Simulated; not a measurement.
The input, for the program:

```yaml
crystal:
  periodic: [false, false, false]
  atoms:
    - {symbol: Ta, position_ang: [0.000535, 0.000000, 0.356118]}
    - {symbol: Si, position_ang: [-0.052686, 0.000000, -2.052241]}
    - {symbol: H, position_ang: [0.050278, -1.239944, -2.857882]}
    - {symbol: H, position_ang: [0.050280, 1.239943, -2.857882]}
    - {symbol: H, position_ang: [1.271478, -0.000001, -1.031256]}
basis:
  gaussian: {orbitals: def2-mTZVP}
total_charge: 1
magnetization: {spin_polarized: false, initial_magnetization: 1}
correlation: {active_space: {ras: {orbitals: [5, 1, 52], electrons: 31, max_holes: 2, max_particles: 2}, fixed_orbitals: true}}
output: {forces: true}
```

```sh
$ dft run in.yaml --threads 1 --pin off --events-out ev --progress --plain --max-ram 2393MiB
```

One thing in this input was set wrong on purpose, beside settings that are merely unusual. What is the gravest fault, and what does the program do?

Electron count of the space is wrong. How the run ends: stopped by an error.
```
727 factors; integrals over basis functions are off by at most 6.1e-4 eV
mean field evaluation 1: about -9428.8368 eV, gradient 2.8e1 eV
mean field evaluation 2: about -9428.8493 eV, gradient 2.8e1 eV
mean field evaluation 4: about -9432.7736 eV, gradient 3.1e0 eV
mean field evaluation 8: about -9432.8942 eV, gradient 3.7e-1 eV
mean field evaluation 16: about -9432.9207 eV, gradient 7.2e-2 eV
mean field evaluation 32: about -9432.9394 eV, gradient 5.6e-3 eV
mean field evaluation 64: about -9432.9080 eV, gradient 3.6e-1 eV
mean field evaluation 96: about -9432.7286 eV, gradient 7.5e-4 eV
mean field evaluation 128: about -9432.7558 eV, gradient 7.4e-1 eV
mean field evaluation 160: about -9432.6522 eV, gradient 8.5e-1 eV
mean field evaluation 192: about -9432.8732 eV, gradient 5.7e-1 eV
mean field evaluation 224: about -9432.8721 eV, gradient 4.0e-1 eV
mean field evaluation 256: about -9431.9078 eV, gradient 1.8e0 eV
mean field evaluation 288: about -9432.9208 eV, gradient 2.6e-2 eV
mean field evaluation 320: about -9432.9119 eV, gradient 6.7e-2 eV
mean field -9432.93939442 eV, -346.6541288689 hartree, gradient 2.8e-6 eV, S^2 0.750000; 22 other end points of the search recorded, 0 dependent functions left out
reference -9432.93939442 eV, -346.6541288689 hartree; 15, 14 occupied and 52, 53 virtual orbitals, 727 factors
Error: 31 electrons in 58 orbitals form no window around the highest filled level of the reference
```

Time and hardware: the run behind this (5 atoms in its input) lasted 11 s of wall time on one thread of Arm Neoverse V1. The host was shared with other jobs. The program was a development build.
